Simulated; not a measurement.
Input file:

```yaml
crystal:
  periodic: [false, false, false]
  atoms:
    - {symbol: P, position_ang: [-0.000018, -0.308452, 2.734017]}
    - {symbol: Ga, position_ang: [0.000037, -0.331123, 0.518198]}
    - {symbol: P, position_ang: [-0.000017, -0.395718, -1.660508]}
    - {symbol: H, position_ang: [-0.000002, 1.035293, -1.591708]}
basis:
  gaussian: {orbitals: cc-pVDZ}
magnetization: {spin_polarized: false}
correlation: {method: mp2, electrons: all}
output: {forces: true}
```

```sh
$ dft run in.yaml --threads 1 --pin off --events-out ev --progress --plain --max-ram 2393MiB
```

Output:

```
753 factors; integrals over basis functions are off by at most 1.3e-3 eV
mean field evaluation 1: about -70889.4098 eV, gradient 1.2e1 eV
mean field evaluation 2: about -70889.4241 eV, gradient 1.2e1 eV
mean field evaluation 4: about -70890.5490 eV, gradient 2.4e0 eV
mean field evaluation 8: about -70890.6398 eV, gradient 2.6e-1 eV
mean field evaluation 16: about -70880.5423 eV, gradient 3.3e1 eV
mean field evaluation 32: about -70890.6413 eV, gradient 1.7e-1 eV
mean field evaluation 64: about -70890.5289 eV, gradient 3.7e0 eV
mean field -70890.64246363 eV, -2605.1830591349 hartree, gradient 3.2e-6 eV, S^2 0.000000; 7 other end points of the search recorded, 0 dependent functions left out; unrestricted orbitals would lower it
unrestricted determinant -70891.96364288 eV, -2605.2316115772 hartree, S^2 1.2956
reference -70890.64246363 eV, -2605.1830591349 hartree; 31, 31 occupied and 37, 37 virtual orbitals, 753 factors
second order -8.55002593 eV of doubles, -0.00000000 eV of singles
the calculation of the forces begins
Total energy: -70899.19248955 eV, -2605.4972667923 hartree
Atom 0 at    -0.000018    -0.308452     2.734017 Å, force     0.000038    -0.004056    -0.905791 eV/Å
Atom 1 at     0.000037    -0.331123     0.518198 Å, force    -0.000046    -0.018543     1.213303 eV/Å
Atom 2 at    -0.000017    -0.395718    -1.660508 Å, force     0.000008    -0.042312    -0.270415 eV/Å
Atom 3 at    -0.000002     1.035293    -1.591708 Å, force    -0.000000     0.064911    -0.037097 eV/Å
Dipole moment:     0.000018     0.094372    -0.202249 e Å
```

Forces (eV/Å):
```
P    0.000 -0.004 -0.906
Ga   0.000 -0.019  1.213
P    0.000 -0.042 -0.270
H    0.000  0.065 -0.037
```

Ran on 1 thread of Arm Neoverse V1, shared host: 8 s wall, 0.27 GiB peak host memory.
